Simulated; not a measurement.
Molecule: CH12N2Si3, net charge 0, singlet state. 
Structure (B3LYP-D3(BJ)/def2-TZVP minimum search):
```xyz
18

Si    -0.3525    -0.4492     0.9978
C     -0.0815     1.1811     1.8642
N      1.0381    -0.7347     0.0102
Si     2.4735     0.2126    -0.1831
N     -1.7423    -0.4658    -0.0314
Si    -1.8046     0.1195    -1.6578
H     -0.5715    -1.5196     2.0040
H     -0.9379     1.4103     2.5016
H      0.8094     1.1626     2.4963
H      0.0252     1.9976     1.1466
H      1.0216    -1.5885    -0.5309
H      3.2133     0.3737     1.0929
H      3.3417    -0.4846    -1.1599
H      2.1708     1.5739    -0.6861
H     -2.5867    -0.8789     0.3366
H     -3.2208     0.3761    -2.0134
H     -1.2510    -0.8402    -2.6471
H     -1.0250     1.3738    -1.7723
```
Charge 0, spin multiplicity 1.


Quantity: enthalpy of formation at 298 K (from the atomisation energy, B3LYP-D3(BJ)/def2-TZVP harmonic zero-point and thermal terms from the program, and the atoms' enthalpies of formation in the G2/97 table, which holds older values for B and Si; no spin-orbit terms, and no core term in the frozen-core levels), in kcal/mol. Correlated levels leave the core frozen unless marked. UHF or UKS for open shells. No spin-orbit coupling. Non-relativistic. The coupled-cluster limit lacks core correlation, which all-electron functionals hold. CBS(X,Y): correlation extrapolated as X^-3; Hartree-Fock from the larger set. The bracket is a focal-point correction in the basis named.

| level | program | enthalpy of formation at 298 K (kcal/mol) |
|---|---|---|
| HF/aug-cc-pV(D+d)Z | unnamed code | 349.9 |
| HF/cc-pV(D+d)Z | unnamed code | 354.2 |

Question: Predict the RI-MP2/CBS(aug-cc-pV(T+d)Z,aug-cc-pV(Q+d)Z)+[CCSD(T)-MP2]/aug-cc-pV(T+d)Z result.

Answer: -67.3 kcal/mol, so HF/cc-pV(D+d)Z differs from it by 421.5 kcal/mol.
